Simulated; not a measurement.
A made-up structure of C₂H₃ClF (charge +1), closed shell:

F1  (1.083, 1.094, 0.148)
C2  (-0.111, 0.528, 0.033)
C3  (0.235, -0.632, -0.034)
Cl4  (-0.973, -1.523, -0.174)
H5  (-0.741, 0.802, -0.938)
H6  (-0.856, 0.658, 0.952)
H7  (1.362, -0.927, 0.012)
(Å)

It is relaxed with PBE-D4/def2-SVP and then PBE0-D4/def2-TZVP. Atoms count as bonded within 1.22 times the sum of their covalent radii (H–H: 0.88 Å). The end point is not checked to be a true minimum.

(1) Does its bonding change? (Judge from chemistry; the calculation decides.)

Answers

(1) By the calculation: No: no bond forms or breaks.

Where it ends: The first stage lowers the energy by 3.50 eV in 6 steps. It ends as C₂H₃ClF ([F][CH2][CH][Cl]), total charge +1:
F1  (1.028, 1.374, 0.166)
C2  (-0.091, 0.649, 0.044)
C3  (0.204, -0.774, -0.046)
Cl4  (-0.935, -1.900, -0.201)
H5  (-0.672, 0.948, -0.852)
H6  (-0.778, 0.815, 0.898)
H7  (1.244, -1.112, -0.009)
(Å)

Labels in which every atom is bracketed show which atoms are joined, not bond orders.

For scale, one of the runs: PBE0-D4/def2-TZVP relaxation, 148 basis functions, launched by `dft run in.yaml --threads 2 --pin off --events-out ev --progress --plain --max-ram 4352MiB`. The run took about 24 s on 2 CPU threads of an Arm Neoverse V1 (shared host).
